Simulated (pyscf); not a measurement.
**Routes from HO–Si•(F)–F (SMILES O[Si](F)F) + H₂ (SMILES [H][H])**

Candidate steps break at most two bonds and form at most two. Each was searched with GFN2-xTB (tblite) first. Optimised with ωB97X-D3(BJ)/def2-SVP in PySCF. Energies: ωB97M-D3(BJ)/def2-TZVP, kJ/mol, from the separated reactants, doublet surface; ΔG‡ with ideal gas, 1 atm, RRHO with modes under 100 cm⁻¹ raised to 100, one conformer, R ln 2 for chiral ones without a mode under 150 cm⁻¹.

| products | type | ΔE‡ | ΔE | ΔG‡ 298 K | ΔG‡ 900 K | ν‡ (cm⁻¹) |
|---|---|---|---|---|---|---|
| F–SiH•–F + H₂O | four-centre exchange | 212.9 | +91.0 | 255.1 | 336.6 | 1321i |
| HO–SiH•–F + HF | concerted two-bond exchange | 221.9 | +126.5 | 258.6 | 335.7 | 1064i |

Row 1: On the product side the descent ends in a complex, 22.1 kJ/mol under the separated species and 147.4 kJ/mol under the saddle at ωB97X-D3(BJ)/def2-TZVP. 

Plain bond fissions and candidates not yet searched are not listed, and one of them may be faster. Each barrier is that of the saddle found; lower ones may exist.
